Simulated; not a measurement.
Body-centred tetragonal In was calculated with revPBE (PAW).

Settings: plane-wave cutoff 520 eV, 24×24×24 k mesh, Fermi–Dirac smearing 0.05 eV, scalar-relativistic PAW data made under PBE.

The cell is scaled about its equilibrium volume:

The cell keeps nearly the same shape (c/a) at all volumes, so the pressures are those of an almost uniform scaling.

| V (Å³/atom) | P (GPa) |
|---|---|
| 27.244 | 1.45 |
| 27.812 | 0.68 |
| 28.379 | 0.01 |
| 28.947 | -0.58 |
| 29.514 | -1.10 |
